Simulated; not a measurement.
Input (LC-wPBE/def2-TZVPD):

Input:
```yaml
crystal:
  periodic: [false, false, false]
  atoms:
    - {symbol: N, position_ang: [-0.00157683, -0.00024839, 1.30348651]}
    - {symbol: C, position_ang: [0.00170413, 0.00026845, -1.40872082]}
    - {symbol: C, position_ang: [0.00242832, 1.18429545, 0.66375975]}
    - {symbol: C, position_ang: [-0.00403366, -1.18454834, 0.66330053]}
    - {symbol: C, position_ang: [-0.00242719, -1.20598434, -0.71362886]}
    - {symbol: C, position_ang: [0.00415317, 1.20625623, -0.71316122]}
    - {symbol: H, position_ang: [0.00301286, 0.00047461, -2.49058434]}
    - {symbol: H, position_ang: [0.00410240, 2.07112659, 1.28013971]}
    - {symbol: H, position_ang: [-0.00719860, -2.07161432, 1.27933659]}
    - {symbol: H, position_ang: [-0.00438966, -2.15440561, -1.23046542]}
    - {symbol: H, position_ang: [0.00736564, 2.15487440, -1.22963003]}
    - {symbol: H, position_ang: [-0.00280348, -0.00044162, 2.31750162]}
basis:
  gaussian:
    orbitals: def2-TZVPD
hamiltonian:
  xc: {name: LC-wPBE}
total_charge: 1
output: {forces: true}
```

Output:

```
Functional definition: LC-wPBE
integrals: 0.26 GiB planned
1355 factors; their error is unknown
integrals: 0.30 GiB planned
626 factors; integrals over basis functions are off by at most 1.4e-5 eV
mean field: 2.24 GiB planned
mean field evaluation 1: about -6756.9603 eV, gradient 5.6e1 eV
mean field evaluation 2: about -6760.7986 eV, gradient 3.8e1 eV
mean field evaluation 4: about -6763.6647 eV, gradient 2.3e0 eV
mean field evaluation 8: about -6763.6763 eV, gradient 6.4e-2 eV
mean field evaluation 16: about -6763.6171 eV, gradient 2.1e-4 eV
mean field -6763.61712486 eV, -248.5583447943 hartree, gradient 1.4e-5 eV, S^2 0.000000; 0 other end points of the search recorded, 0 dependent functions left out
the calculation of the forces begins
reference -6763.61712487 eV, -248.5583447946 hartree; 21, 21 occupied and 255, 255 virtual orbitals, 1355 factors
Total energy: -6763.61712487 eV, -248.5583447946 hartree
Atom 0 at    -0.001577    -0.000248     1.303487 Å, force     0.000499     0.000079    -0.412275 eV/Å
Atom 1 at     0.001704     0.000268    -1.408721 Å, force    -0.000601    -0.000095     0.497179 eV/Å
Atom 2 at     0.002428     1.184295     0.663760 Å, force    -0.001100    -0.525519    -0.275678 eV/Å
Atom 3 at    -0.004034    -1.184548     0.663301 Å, force     0.001767     0.525624    -0.275475 eV/Å
Atom 4 at    -0.002427    -1.205984    -0.713629 Å, force     0.000547     0.309242     0.245605 eV/Å
Atom 5 at     0.004153     1.206256    -0.713161 Å, force    -0.001141    -0.309335     0.245485 eV/Å
Atom 6 at     0.003013     0.000475    -2.490584 Å, force     0.000077     0.000012    -0.063399 eV/Å
Atom 7 at     0.004102     2.071127     1.280140 Å, force     0.000121     0.064685     0.046050 eV/Å
Atom 8 at    -0.007199    -2.071614     1.279337 Å, force    -0.000232    -0.064703     0.046025 eV/Å
Atom 9 at    -0.004390    -2.154406    -1.230465 Å, force    -0.000098    -0.048480    -0.028682 eV/Å
Atom 10 at     0.007366     2.154874    -1.229630 Å, force     0.000167     0.048491    -0.028663 eV/Å
Atom 11 at    -0.002803    -0.000442     2.317502 Å, force    -0.000005    -0.000001     0.003827 eV/Å
Dipole moment:    -0.000472    -0.000074     0.390069 e Å
```
